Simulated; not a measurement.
A run for the program: R-CCSD(T)/aug-cc-pVDZ on NH3 (SMILES N) with ghost functions, monomers drawn apart or pushed together.

Input:
```yaml
crystal:
  periodic: [false, false, false]
  atoms:
    - {symbol: N, position_ang: [0.01522322, -0.00224475, -0.13802728]}
    - {symbol: H, position_ang: [-0.71300871, 0.61806576, -0.47296942]}
    - {symbol: H, position_ang: [0.89789972, 0.34402507, -0.49617708]}
    - {symbol: H, position_ang: [-0.14559084, -0.91232292, -0.55419199]}
basis:
  gaussian:
    orbitals: aug-cc-pVDZ
    ghost_atoms:
      - {symbol: H, position_ang: [0.02333790, -0.22386014, 3.51688031]}
      - {symbol: H, position_ang: [0.02370636, -0.27274012, 4.26326557]}
magnetization: {spin_polarized: false}
correlation: {method: ccsd_t, electrons: outside_noble_gas}
scf: {lower_state_search: off}
```

Predict the final total energy.

-56.4253 hartree (reference determinant -56.2054, T1 diagnostic 0.010).
